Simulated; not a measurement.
**Molecular dynamics of BH$_{3}$O**

Input file:

```yaml
crystal:
  periodic: [false, false, false]
  atoms:
    - { symbol: B, position_ang: [0.101557, 0.037536, -0.447533] }
    - { symbol: O, position_ang: [0.640255, 0.243515, 1.049883] }
    - { symbol: H, position_ang: [0.273839, -0.323209, 1.762022] }
    - { symbol: H, position_ang: [1.39074, -0.136318, 0.388369] }
    - { symbol: H, position_ang: [-1.108892, -0.102922, -0.356142] }
basis:
  gaussian: { orbitals: cc-pVDZ }
hamiltonian:
  xc: cam_b3lyp
  dispersion: d4
md:
  timestep: 0.5
  n_steps: 200
  ensemble: nve
  temperature: 100.0
  initial_velocities: maxwell_boltzmann
  seed: 10188
```

Command:

```bash
$ dft run input.yaml --threads 1 --pin off --max-ram 2048MiB --backend cpu --events-out ev --progress --plain --runs-dir out
```

It starts at the highest image of a converged band. Of that band: Neighbouring images differ by up to 1.5 eV, so the band resolves the path poorly. A vibrational analysis at the climbing image gives one clearly imaginary mode, 1226i cm⁻¹: a first-order saddle point.

Output, in part (step lines, the closing report, with atoms numbered from 0):

```
md step     0: t =     0.00 fs  T =   100.0 K  F+E_penalty+E_count = -2766.73528134 eV  E_kin = 0.038778 eV  conserved = -2766.69650334 eV  (24 SCF iters)
md step     1: t =     0.50 fs  T =    99.9 K  F+E_penalty+E_count = -2766.73523575 eV  E_kin = 0.038751 eV  conserved = -2766.69648449 eV  (25 SCF iters)
md step     2: t =     1.00 fs  T =   101.0 K  F+E_penalty+E_count = -2766.73561791 eV  E_kin = 0.039164 eV  conserved = -2766.69645369 eV  (26 SCF iters)
md step     3: t =     1.50 fs  T =   104.3 K  F+E_penalty+E_count = -2766.73687761 eV  E_kin = 0.040461 eV  conserved = -2766.69641687 eV  (26 SCF iters)
md step     4: t =     2.00 fs  T =   111.4 K  F+E_penalty+E_count = -2766.73956279 eV  E_kin = 0.043183 eV  conserved = -2766.69638009 eV  (26 SCF iters)
md step     5: t =     2.50 fs  T =   123.5 K  F+E_penalty+E_count = -2766.74422551 eV  E_kin = 0.047879 eV  conserved = -2766.69634606 eV  (25 SCF iters)
md step     6: t =     3.00 fs  T =   142.0 K  F+E_penalty+E_count = -2766.75138176 eV  E_kin = 0.055070 eV  conserved = -2766.69631143 eV  (25 SCF iters)
md step     7: t =     3.50 fs  T =   168.4 K  F+E_penalty+E_count = -2766.76156432 eV  E_kin = 0.065298 eV  conserved = -2766.69626668 eV  (25 SCF iters)
[... lines left out ...]
Total energy: -2768.82521793 eV, -101.7524499819 hartree
Atom 0 at     0.400375    -0.125384    -0.172103 Å, force    -5.967935     5.449750    -2.186891 eV/Å
Atom 1 at     0.422872     0.250822     1.028775 Å, force     3.397263     2.086161     5.057875 eV/Å
Atom 2 at     0.929211     1.130016     1.073098 Å, force    -1.569449    -1.465040     0.320086 eV/Å
Atom 3 at     0.513577    -0.741866    -0.978301 Å, force     2.419615    -5.535854    -4.085171 eV/Å
Atom 4 at    -0.641370     0.680608    -0.919293 Å, force     1.720506    -0.535017     0.894101 eV/Å
Dipole moment:     0.464817     0.101922     0.224862 e Å
```

The steps, from the saved trajectory:

```json
{"time (fs)": "0.0", "T (K)": "100", "potential energy less start (eV)": "0.000", "conserved less start (meV/atom)": "0.00"}
{"time (fs)": "3.0", "T (K)": "142", "potential energy less start (eV)": "-0.016", "conserved less start (meV/atom)": "0.04"}
{"time (fs)": "6.0", "T (K)": "529", "potential energy less start (eV)": "-0.165", "conserved less start (meV/atom)": "0.22"}
{"time (fs)": "9.0", "T (K)": "2946", "potential energy less start (eV)": "-1.100", "conserved less start (meV/atom)": "0.75"}
{"time (fs)": "12.0", "T (K)": "9769", "potential energy less start (eV)": "-3.758", "conserved less start (meV/atom)": "-1.66"}
{"time (fs)": "15.0", "T (K)": "10859", "potential energy less start (eV)": "-4.179", "conserved less start (meV/atom)": "-1.39"}
{"time (fs)": "18.0", "T (K)": "5990", "potential energy less start (eV)": "-2.284", "conserved less start (meV/atom)": "0.01"}
{"time (fs)": "21.0", "T (K)": "2982", "potential energy less start (eV)": "-1.118", "conserved less start (meV/atom)": "0.01"}
{"time (fs)": "24.0", "T (K)": "2772", "potential energy less start (eV)": "-1.035", "conserved less start (meV/atom)": "0.12"}
{"time (fs)": "27.0", "T (K)": "5093", "potential energy less start (eV)": "-1.936", "conserved less start (meV/atom)": "-0.05"}
{"time (fs)": "30.0", "T (K)": "6911", "potential energy less start (eV)": "-2.665", "conserved less start (meV/atom)": "-4.81"}
{"time (fs)": "33.0", "T (K)": "8244", "potential energy less start (eV)": "-3.186", "conserved less start (meV/atom)": "-5.66"}
{"time (fs)": "36.0", "T (K)": "5654", "potential energy less start (eV)": "-2.154", "conserved less start (meV/atom)": "0.05"}
{"time (fs)": "39.0", "T (K)": "4547", "potential energy less start (eV)": "-1.728", "conserved less start (meV/atom)": "-0.68"}
{"time (fs)": "42.0", "T (K)": "4716", "potential energy less start (eV)": "-1.791", "conserved less start (meV/atom)": "-0.26"}
{"time (fs)": "45.0", "T (K)": "6728", "potential energy less start (eV)": "-2.570", "conserved less start (meV/atom)": "0.07"}
{"time (fs)": "48.0", "T (K)": "7898", "potential energy less start (eV)": "-3.050", "conserved less start (meV/atom)": "-5.12"}
{"time (fs)": "51.0", "T (K)": "9361", "potential energy less start (eV)": "-3.609", "conserved less start (meV/atom)": "-3.53"}
{"time (fs)": "54.0", "T (K)": "7158", "potential energy less start (eV)": "-2.740", "conserved less start (meV/atom)": "-0.68"}
{"time (fs)": "57.0", "T (K)": "2279", "potential energy less start (eV)": "-0.843", "conserved less start (meV/atom)": "0.43"}
{"time (fs)": "60.0", "T (K)": "3018", "potential energy less start (eV)": "-1.129", "conserved less start (meV/atom)": "0.50"}
{"time (fs)": "63.0", "T (K)": "8660", "potential energy less start (eV)": "-3.338", "conserved less start (meV/atom)": "-3.82"}
{"time (fs)": "66.0", "T (K)": "2362", "potential energy less start (eV)": "-0.845", "conserved less start (meV/atom)": "6.48"}
{"time (fs)": "69.0", "T (K)": "9439", "potential energy less start (eV)": "-3.632", "conserved less start (meV/atom)": "-2.21"}
{"time (fs)": "72.0", "T (K)": "4231", "potential energy less start (eV)": "-1.601", "conserved less start (meV/atom)": "0.23"}
{"time (fs)": "75.0", "T (K)": "4393", "potential energy less start (eV)": "-1.663", "conserved less start (meV/atom)": "0.42"}
{"time (fs)": "78.0", "T (K)": "10157", "potential energy less start (eV)": "-3.912", "conserved less start (meV/atom)": "-2.41"}
{"time (fs)": "81.0", "T (K)": "7802", "potential energy less start (eV)": "-3.008", "conserved less start (meV/atom)": "-4.32"}
{"time (fs)": "84.0", "T (K)": "7641", "potential energy less start (eV)": "-2.952", "conserved less start (meV/atom)": "-5.56"}
{"time (fs)": "87.0", "T (K)": "3618", "potential energy less start (eV)": "-1.362", "conserved less start (meV/atom)": "0.31"}
{"time (fs)": "90.0", "T (K)": "2217", "potential energy less start (eV)": "-0.820", "conserved less start (meV/atom)": "0.29"}
{"time (fs)": "93.0", "T (K)": "4598", "potential energy less start (eV)": "-1.751", "conserved less start (meV/atom)": "-1.35"}
{"time (fs)": "96.0", "T (K)": "9016", "potential energy less start (eV)": "-3.472", "conserved less start (meV/atom)": "-2.84"}
{"time (fs)": "99.0", "T (K)": "6536", "potential energy less start (eV)": "-2.488", "conserved less start (meV/atom)": "1.53"}
```

All steps were run. Fragments with unpaired electrons part while the orbitals are held closed-shell, so from then on the energies and the motion are artefacts of the method.

Between its relaxed ends the band would form O2–H4 and break B1–H4. These pairs go: O2–H4 1.07 → 2.24 Å, B1–H4 1.55 → 1.02 Å. In the last frame they stand as before the step (other bonds may differ from the relaxed reactants and products). These pairs come and go: their bonding changes 12 times, last at 96 of 100 fs, so the outcome isn't settled. Also parted: B1–H5 1.22 → 1.51 Å. It ends as BH2O + H. Pairs count as bonded within 1.25 times the sum of covalent radii (0.12 Å more for H–H).

Last frame:

```xyz
5
Properties=species:S:1:pos:R:3
B 0.400 -0.125 -0.172
O 0.423 0.251 1.029
H 0.929 1.130 1.073
H 0.514 -0.742 -0.978
H -0.641 0.681 -0.919
```

The run took 2.5 min on 1 thread of Arm Neoverse V1 (shared host), peak memory 0.082 GiB.
